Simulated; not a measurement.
in.yaml

```yaml
crystal:
  periodic: [false, false, false]
  atoms:
    - {symbol: Si, position_ang: [0.000000, 0.083955, -0.069321]}
    - {symbol: H, position_ang: [0.000000, -1.712437, -1.103876]}
    - {symbol: H, position_ang: [0.439321, -0.313457, 1.517733]}
    - {symbol: H, position_ang: [-0.439321, -0.313457, 1.517733]}
basis:
  gaussian: {orbitals: def2-SVPD}
total_charge: 1
magnetization: {spin_polarized: false, initial_magnetization: 2}
hamiltonian: {xc: {name: PBE}}
correlation: {method: bccd_t, electrons: valence, diis_vectors: 2}
charge: 1
output: {forces: true}
```

```sh
$ dft run in.yaml --threads 1 --pin off --events-out ev --progress --plain --max-ram 2393MiB
```

(1) One thing in this input was set wrong on purpose, beside settings that are merely unusual. What is the gravest fault, and what does the program do?

Answers

(1) Unknown input key. How the run ends: refused.
```
Error: YAML parse error: error: line 14 column 1: unknown field `charge`, expected one of crystal, accuracy, basis, kpoints, hamiltonian, magnetization, projection, total_charge, correlation, batch, efield, external_charges, scf, relax, neb, saddle, md, ramp, phonons, dielectric, real_time, elastic, magnetic_configurations, gw, evaluate, workflow, output, checkpoint, execution
  --> <input>:14:1
   |
12 | hamiltonian: {xc: {name: PBE}}
13 | correlation: {method: bccd_t, electrons: valence, diis_vectors: 2…
14 | charge: 1
   | ^ unknown field `charge`, expected one of crystal, accuracy, basis, kpoints, hamiltonian, magnetization, projection, total_charge, correlation, batch, efield, external_charges, scf, relax, neb, saddle, md, ramp, phonons, dielectric, real_time, elastic, magnetic_configurations, gw, evaluate, workflow, output, checkpoint, execution
15 | output: {forces: true}
   |
```

The BCCD(T)/def2-SVPD run behind this (4 atoms in its input) lasted 0.03 s of wall time on one thread of AMD EPYC 7R43. The host was shared, so the time is rough. The program was a development build.
